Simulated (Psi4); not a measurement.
# CH5BCl− (SMILES C[BH2-]Cl) at HF/3-21G

What is the vertical singlet–triplet gap of CH5BCl− at HF/3-21G? 

Program for the calculation: Psi4 1.11.

1 further run of the same task is left out (set aside as unsound or not needed).

## Step 1: The molecule

CH5BCl−: 8 atoms, total charge -1, spin state singlet. SMILES: `C[BH2-]Cl`. The shape is that of a GFN2-xTB optimisation.

Bond lengths: C1–B2 1.631 Å, B2–Cl3 1.898 Å, C1–H4 1.092 Å, C1–H5 1.092 Å, C1–H6 1.094 Å, B2–H7 1.209 Å, B2–H8 1.209 Å. Some angles: C1–B2–Cl3 107.8°, C1–B2–H7 112.7°, C1–B2–H8 112.6°, Cl3–B2–H7 105.6°, Cl3–B2–H8 105.6°, B2–C1–H4 112.4°, B2–C1–H5 112.3°, B2–C1–H6 110.4°, H7–B2–H8 111.9°, H4–C1–H5 107.1°.

## Step 2: The energy at HF/3-21G

job.in reads:

```
memory 1.6 GB

molecule system {
  -1 1
  C     -0.250810     0.813210    -0.116160
  B      0.045260    -0.779890     0.071810
  Cl     1.891270    -0.985600     0.462900
  H     -0.018060     1.387960     0.783050
  H      0.327230     1.249260    -0.933990
  H     -1.308080     0.980960    -0.342480
  H     -0.541280    -1.254220     1.016390
  H     -0.145530    -1.411680    -0.941510
  symmetry c1
  no_reorient
  no_com
}

set {
  basis         3-21G
  reference     rhf
  puream        true
  e_convergence 1e-09
  d_convergence 1e-08
  scf_type      pk
}

energy('hf')
print_variables()
```

Started as:

```sh
$ psi4 job.in job.out -n 1
```

job.out:

```text
[...]
  Running in c1 symmetry.
[...]
  Nuclear repulsion =   89.231483692041138
[...]
  Multiplicity = 1
[...]
  Nalpha       = 17
  Nbeta        = 17
[...]
    Number of basis functions: 41
[...]
   @RHF iter   1:  -522.38162121111986   -7.37985e-01   8.15797e-03 ADIIS/DIIS
[...]
   @RHF iter  10:  -522.45464058514733   -1.70530e-12   3.95101e-09 DIIS
[...]
    Orbital Energies [Eh]
    ---------------------
    Doubly Occupied:
       1A   -103.831786     2A    -10.939086     3A    -10.226033
       4A     -7.689680     5A     -7.686738     6A     -7.686685
       7A     -7.317683     8A     -0.838046     9A     -0.736198
      10A     -0.456118    11A     -0.362207    12A     -0.357309
      13A     -0.266187    14A     -0.261659    15A     -0.235293
      16A     -0.182055    17A     -0.175672
[...]
  @RHF Final Energy:  -522.45464058514733
   => Energetics <=
    Nuclear Repulsion Energy =             89.2314836920411381
    One-Electron Energy =                -904.8753830202946347
    Two-Electron Energy =                 293.1892587431061656
    Total Energy =                       -522.4546405851473310
[...]
 Multipole Moments:
 ------------------------------------------------------------------------------------
     Multipole            Electronic (a.u.)      Nuclear  (a.u.)        Total (a.u.)
 ------------------------------------------------------------------------------------
 L = 1.  Multiply by 2.5417464519 to convert [e a0] to [Debye]
 Dipole X            :        -56.7907392           55.1560222           -1.6347169
 Dipole Y            :         29.5169422          -28.0116182            1.5053240
 Dipole Z            :        -13.8937570           13.4413385           -0.4524186
 Magnitude           :                                                    2.2678145
[...]
```

Wall time 2 s (1 thread of Intel Xeon Platinum 8259CL at 2.50GHz (Skylake/Cascade Lake), shared host); peak memory 0.18 GiB.

## Step 3: The triplet: energy and gradient at UHF/3-21G

job.inp reads:

```
memory 1600 MB

molecule {
  -1 3
  C     -0.47396221     1.53674418    -0.21951059
  B      0.08552900    -1.47377851     0.13570123
  Cl     3.57398233    -1.86251407     0.87475422
  H     -0.03412845     2.62286427     1.47975004
  H      0.61837508     2.36075926    -1.76498530
  H     -2.47191295     1.85374574    -0.64719340
  H     -1.02287096    -2.37013230     1.92069874
  H     -0.27501184    -2.66768858    -1.77919604
  units au
  symmetry c1
  no_reorient
  no_com
}

set {
  reference uhf
  puream true
  e_convergence 1e-09
  d_convergence 1e-08
  scf_type pk
  maxiter 200
}

energy_value, wavefunction = gradient("scf/3-21G", return_wfn=True)
```

Started as:

```sh
$ psi4 -n 1 job.inp job.out
```

job.out, shortened:

```text
[...]
  Running in c1 symmetry.
[...]
  Nuclear repulsion =   89.231483681052993
[...]
  Multiplicity = 3
[...]
  Nalpha       = 18
  Nbeta        = 16
[...]
    Number of basis functions: 41
[...]
   @UHF iter   1:  -522.01880624021931   -3.75170e-01   8.84987e-03 ADIIS/DIIS
[...]
   @UHF iter  30:  -522.11445311629836   -3.41061e-12   8.57939e-09 DIIS
[...]
   @S^2 Observed:                2.014394235E+00
[...]
  @UHF Final Energy:  -522.11445311629836
   => Energetics <=
    Nuclear Repulsion Energy =             89.2314836810529926
    One-Electron Energy =                -904.0950006242152313
    Two-Electron Energy =                 292.7490638268639032
    Total Energy =                       -522.1144531162983640
  UHF NO Occupations:
  HONO-2 :   16  A 1.9963488
  HONO-1 :   17  A 1.0000000
[...]
 Multipole Moments:
 ------------------------------------------------------------------------------------
     Multipole            Electronic (a.u.)      Nuclear  (a.u.)        Total (a.u.)
 ------------------------------------------------------------------------------------
 L = 1.  Multiply by 2.5417464519 to convert [e a0] to [Debye]
 Dipole X            :        -55.9544695           55.1560222           -0.7984472
 Dipole Y            :         29.1913385          -28.0116183            1.1797202
 Dipole Z            :        -13.6914413           13.4413384           -0.2501029
 Magnitude           :                                                    1.4463088
[...]
  -Total Gradient:
     Atom            X                  Y                   Z
    ------   -----------------  -----------------  -----------------
       1        0.007453526202     0.003419393946     0.000931626250
       2        0.141483095990    -0.048961896224     0.034277979494
       3       -0.149715756413     0.016392642032    -0.032031617137
       4       -0.001978132541    -0.003255448196    -0.002538066585
       5       -0.002901485804    -0.002726240809     0.002030367495
       6       -0.003087098154    -0.007501525217    -0.000021550212
       7        0.005262293048     0.021075350654    -0.006105964232
       8        0.003483557661     0.021557723820     0.003457224922
[...]
```

Run time: 2.6 s. Hardware: 1 thread of Intel Xeon Platinum 8259CL at 2.50GHz (Skylake/Cascade Lake), shared host; peak memory 0.18 GiB.

## Step 4: What came out

Level: HF/3-21G.

| quantity | value |
| --- | --- |
| singlet: total energy | -522.45464 Eh |
| singlet: HOMO energy | -4.78 eV |
| singlet: LUMO energy | 12.50 eV |
| singlet: HOMO–LUMO gap (to an unbound level, set by the basis) | 17.28 eV |
| triplet: total energy | -522.11445 Eh |
| triplet: HOMO energy (highest over α and β) | 4.49 eV |
| triplet: ⟨S²⟩ | 2.014 |
| triplet: largest force on an atom | 7.918 eV/Å |
| vertical energy of the triplet above the singlet | 9.257 eV |

At this shape the triplet lies 9.26 eV (893 kJ/mol) above the singlet. For an anion a state so high probably lies above electron detachment. The HOMO (triplet) lies at positive energy, 4.49 eV: the electron is unbound at this level or held by a compact basis; values depend on the basis.
